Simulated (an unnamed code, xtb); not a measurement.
**Two isomers of C3H4FNO**

Structure I: `NC(=O)/C=C/F`, a singlet. Structure II: `C=C(F)C(N)=O`, a singlet. Both are isolated molecules in the gas phase, relaxed with PBE-D3(BJ)/def2-SVP; each stands in its lowest conformer found.

Quicker runs give these differences E(II) − E(I): GFN2-xTB +1.83 kJ/mol; HF/STO-3G +0.13 kJ/mol (at GFN2-xTB geometries); r2SCAN-D4/def2-SVP −7.70 kJ/mol (at GFN2-xTB geometries).

Task: Which of the two would you expect CCSD(T)/def2-SVP + ΔMP2/def2-TZVPP electronic energies to favour?

Result: Structure II; the calculation gives E(II) − E(I) = −5.60 kJ/mol.

Level by level:

```csv
level,geometry,E(II) − E(I) (kJ/mol),departure from the last row (kJ/mol),"job, with rough time for the two"
GFN2-xTB,GFN2-xTB,+1.83,+7.43,optimisation
HF/STO-3G,GFN2-xTB,+0.13,+5.73,"single point, 0.32 s"
r2SCAN-D4/def2-SVP,GFN2-xTB,−7.70,−2.09,"single point, 3.5 s"
PBE-D3(BJ)/def2-SVP,PBE-D3(BJ)/def2-SVP,−6.03,−0.43,"optimisation, 23 s"
HF/def2-SVP,PBE-D3(BJ)/def2-SVP,−0.60,+5.00,part of the CCSD(T) run
MP2/def2-SVP,PBE-D3(BJ)/def2-SVP,−5.51,+0.09,part of the CCSD(T) run
CCSD(T)/def2-SVP,PBE-D3(BJ)/def2-SVP,−7.03,−1.43,single point
CCSD(T)/def2-SVP + ΔMP2/def2-TZVPP,PBE-D3(BJ)/def2-SVP,−5.60,,"single point, 40 s"
```

As drawn, both hold the same kinds of bond in the same numbers.

GFN2-xTB, HF/STO-3G, HF/def2-SVP find them nearly level. The largest departure from CCSD(T)/def2-SVP + ΔMP2/def2-TZVPP is that of GFN2-xTB, 7.43 kJ/mol. The last row adds to CCSD(T) the change of the MP2 difference between the two basis sets, here +1.43 kJ/mol.

With harmonic frequencies from PBE-D3(BJ)/def2-SVP (ideal gas, rigid rotor, one conformer each, 298.15 K, 1 atm): on the last row, ΔE + ΔZPE = −6.10, ΔH = −6.82, ΔG = −4.72 kJ/mol.

The correlated steps freeze 6 core orbitals. Codes used: unnamed code, xtb 6.7.1; the last row on 2 threads of Arm Neoverse V1 on a shared host.
